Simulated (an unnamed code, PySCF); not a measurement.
Highest harmonic wavenumber: M06-2X/6-311+G** against CCSD(T) for 7 species with C–H bonds (cm⁻¹; each level at its own relaxed geometries; PySCF for M06-2X/6-311+G**; the unnamed code for the rest; where no basis is named, def2-TZVP; correlated levels with the program's default frozen cores; DFT functionals carry a dispersion term only where D3 is named; B3LYP without a tag has the VWN-RPA local term).

```
species                                        quantity  M06-2X/6-311+G**  B3LYP/6-31G*  CCSD(T)  M06-2X/6-311+G** − CCSD(T)
-----------------------------------------  ------------  ----------------  ------------  -------  --------------------------
[Mg(Me)]+, singlet                         highest mode              3210          3201     3173                         +37
Li(Me), singlet                            highest mode              3072          3046     3031                         +41
[Be(Me)]+, singlet                         highest mode              3141          3128     3121                         +20
acetylene, singlet                         highest mode              3540          3541     3496                         +45
CH2Si, bonds 2 C–H, 1 C–Si (C2v), singlet  highest mode              3191          3176     3161                         +30
C(O)H2, singlet                            highest mode              3022          2967     2993                         +29
[CH2F]+, singlet                           highest mode              3242          3258     3224                         +18
```

Over these rows M06-2X/6-311+G** lies above CCSD(T) in 7 and below it in 0. Mean signed difference +31.4 cm⁻¹ (median +30.0), mean absolute 31.4 cm⁻¹. Range: +18 ([CH2F]+, singlet) to +45 (acetylene, singlet); nearest: [CH2F]+, singlet.

Modes are matched by rank, not by symmetry. CCSD(T) is a level with limits of its own, so these are differences from it and not errors. How the rows were picked: each rests on the lowest structure that CCSD(T) found for a species, here main-group singlets alone with hydrogen on one element at most, and only if it has the bonds drawn (isomer and cluster sets apart). 8 such values of this class stand on points that pass the checks (modes over 15 cm⁻¹, clear bonding, no singlet with degenerate open orbitals and, where defined, T1 under 0.022 for singlets or 0.03 for open shells and <S²> within 0.1 of the pure value); d metals and atoms beyond krypton are not taken. For 7 of them M06-2X/6-311+G** reaches like points (same bonds, angles within 12°, torsions within 30°, angle sums at three-coordinate atoms within 8°) that pass too; the other 1 are left out, so the spread may be understated. All of them are shown. Differences are taken before rounding.

[Mg(Me)]+, singlet, CH2Si, bonds 2 C–H, 1 C–Si (C2v), singlet: The log notes that the restricted HF determinant, a minimum among restricted ones, is lowered by spin polarisation, as is common in HF with low-lying triplets, stretched bonds or diradicals.
